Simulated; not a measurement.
System: C₄H₈OSi, charge 0, multiplicity 1. 
Coordinates optimised at B3LYP-D3(BJ)/def2-TZVP:
```xyz
14

C     -2.1211     0.9251     0.3347
C     -1.1296     0.0477     0.1814
C     -1.3214    -1.4405     0.2425
C      0.2593     0.5711    -0.0635
O      0.4929     1.7625    -0.1450
Si     1.7624    -0.6414    -0.2607
H     -1.9205     1.9871     0.2806
H     -3.1400     0.6067     0.5153
H     -0.7215    -1.8879     1.0393
H     -2.3648    -1.6923     0.4272
H     -1.0200    -1.9200    -0.6925
H      1.9202    -1.4692     0.9597
H      1.5434    -1.5519    -1.4106
H      2.9636     0.1859    -0.4805
```
Charge 0, spin multiplicity 1.
Unstable Hartree-Fock reference: C=C(C)C(=O)[SiH3].

Wanted: enthalpy of formation at 298 K (from the atomisation energy, B3LYP-D3(BJ)/def2-TZVP harmonic zero-point and thermal terms from the program, and the atoms' enthalpies of formation in the G2/97 table, which holds older values for B and Si; no spin-orbit terms, and no core term in the frozen-core levels), in kJ/mol. Cores are frozen in the correlated levels unless marked. UHF or UKS for open shells. Spin-orbit coupling is left out. No relativistic terms. The coupled-cluster limit lacks core correlation, which all-electron functionals hold. Basis-set limits of correlation are two-point, X^-3; Hartree-Fock from the larger set.

```csv
level,program,enthalpy of formation at 298 K (kJ/mol)
PBE-D3(BJ)/def2-TZVPD,unnamed code + dftd3,-163.2
PBE0/def2-TZVP,unnamed code,-27.0
BHLYP-D3(BJ)/def2-TZVPD,unnamed code + dftd3,123.5
r2SCAN0/def2-TZVPD,unnamed code,51.1
CAM-B3LYP-D4/def2-TZVPD,unnamed code + dftd4,-51.4
LC-wPBE-D4/def2-TZVPD,unnamed code + dftd4,-43.0
RPA@PBE/cc-pV(T+d)Z,unnamed code,349.2
```

Task: Estimate the value at CCSD(T)/CBS(cc-pV(T+d)Z,cc-pV(Q+d)Z) as computed with an electronic-structure code.

Result: -26.7 kJ/mol, so RPA@PBE/cc-pV(T+d)Z differs from it by 375.9 kJ/mol.
